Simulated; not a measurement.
A made-up structure of C3H6N (charge +1), closed shell:

```tsv
atom	x (Å)	y (Å)	z (Å)
C1	-1.3528	0.6208	-0.9888
C2	-0.1039	0.3653	-0.6283
N3	0.1672	-0.3312	0.5648
C4	1.3202	-0.6378	1.0206
H5	-1.5508	1.1568	-1.9078
H6	-2.2084	0.3131	-0.3963
H7	0.7740	0.6554	-1.1917
H8	-0.5607	0.2936	0.3255
H9	1.3970	-1.1787	1.9562
H10	2.2077	-0.3530	0.4659
```

It is relaxed with PBE-D4/def2-SVP and then PBE0-D4/def2-TZVP. Atoms count as bonded within 1.22 times the sum of their covalent radii (H–H: 0.88 Å). The end point is not checked to be a true minimum.

(1) Does its bonding change? (A judgement: the text doesn't fix the answer.)

Results:

(1) The calculation gives: Yes. Formed: none; broken: C2–H8.

Where it ends: The first stage lowers the energy by 4.87 eV in 12 steps. It ends as C₃H₆N ([CH2][CH][NH][CH2]), total charge +1:
| atom | x (Å) | y (Å) | z (Å) |
| --- | --- | --- | --- |
| C1 | -1.3167 | 0.7067 | -1.1058 |
| C2 | -0.0829 | 0.3889 | -0.7425 |
| N3 | 0.1648 | -0.1872 | 0.5180 |
| C4 | 1.3015 | -0.5362 | 0.9840 |
| H5 | -1.4967 | 1.1491 | -2.0767 |
| H6 | -2.1768 | 0.5424 | -0.4648 |
| H7 | 0.7990 | 0.5372 | -1.3529 |
| H8 | -0.6566 | -0.3326 | 1.1033 |
| H9 | 1.3609 | -0.9712 | 1.9745 |
| H10 | 2.1929 | -0.3930 | 0.3828 |

Labels in which every atom is bracketed show which atoms are joined, not bond orders.

For scale, one of the runs: PBE0-D4/def2-TZVP relaxation, 160 basis functions, launched by `dft run in.yaml --threads 2 --pin off --events-out ev --progress --plain --max-ram 4352MiB`. Hardware: 2 CPU threads of an Arm Neoverse V2, shared host. Wall time about 20 s.
